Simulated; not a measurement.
The first iterations of a band of BClFH (4 atoms, charge 0, multiplicity 1).

These are results of RKS PBE0-D4/def2-SVPD, not measurements.

| Property | Result |
| --- | --- |
| movable images | 7 |
| climbing image | yes |
| spring | 5.0 eV/Å² |
| optimiser | quadratic models (default) |
| start path | through a guess of the saddle point |
| force threshold | 0.05 eV/Å |
| iteration limit | 60 |
| end points | relaxed |

Initial state:

```xyz
4
Properties=species:S:1:pos:R:3
B 0.246 0.000 0.276
H -0.012 0.000 1.446
Cl 1.906 0.000 -0.276
F -0.715 0.000 -0.623
```

Final state:

```xyz
4
Properties=species:S:1:pos:R:3
B -0.668 0.000 -0.140
H 1.351 0.000 0.553
Cl 2.598 0.000 0.971
F -1.858 0.000 -0.562
```

| iteration | highest image above the first end (eV) | largest band force component (eV/Å) |
| --- | --- | --- |
| 1 | 4.724 | 4.476 |
| 2 | 4.040 | 2.490 |
| 3 | 3.955 | 3.309 |
| 4 | 3.926 | 2.138 |

Does the band converge within its limit, and where does its top end?

The run converged. It ended after 13 iterations with the highest image 3.632 eV above the first end. Neighbouring images differ by up to 2.0 eV, so the band resolves the path poorly. A vibrational analysis at the climbing image gives one clearly imaginary mode, 817i cm⁻¹: a first-order saddle point. The orbitals stay closed-shell, which can raise the energy where a bond breaks towards radicals; this wasn't checked here.

Time of the run: 2.3 min on 1 thread of Arm Neoverse V2, with other jobs on the host, peak memory 0.14 GiB.
